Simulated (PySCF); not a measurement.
Species: C₃H₆S.
SMILES with atom numbers: `[CH3:1][C:2]([CH3:3])=[S:4]` (hydrogens: H5, H6, H7 on C1; H8, H9, H10 on C3)

The closed-shell ground state was solved at several levels (PySCF, density fitting, gas phase, non-relativistic). Isolated species at its GFN2-xTB geometry, gas phase.

```csv
level,basis functions,HOMO (eV),LUMO (eV),gap (eV),dipole (D)
PBE0/def2-SVPD,135,-6.32,-1.96,4.36,3.03
PBE0/pcSseg-1,105,-6.26,-1.87,4.39,2.94
```

**Question.** What might CAM-B3LYP/def2-SVPD (135 basis functions) give for the same quantities?

**Answer.** HOMO -7.65 eV, LUMO -0.82 eV, gap 6.83 eV, dipole 2.99 D.

**Question.** Over all these levels, which gives the widest orbital gap and which the narrowest?

**Answer.** CAM-B3LYP/def2-SVPD (range-separated hybrid) has the widest, 6.83 eV, and PBE0/def2-SVPD (global hybrid, 25 % exact exchange) the narrowest, 4.36 eV. The two share the basis. From the narrowest to the widest the HOMO moves by -1.33 eV and the LUMO by +1.14 eV.

**Question.** How far do the dipole and the HOMO energy spread over the levels?

**Answer.** The dipole runs from 2.94 to 3.03 D (mean 2.98 D) and the HOMO from -7.65 to -6.26 eV.

Wall time of the runs with 10 atoms in the input: TDDFT PBE0/def2-SVPD, 8.3 s on one thread of AMD EPYC 7R13; PBE0/pcSseg-1 NMR shielding, 8.9 s on one thread of AMD EPYC 7R13; TDDFT CAM-B3LYP/def2-SVPD, 14 s on one thread (processor not recorded). The times give a sense of scale, and aren't a controlled comparison. Some hosts were shared, so the times are rough.
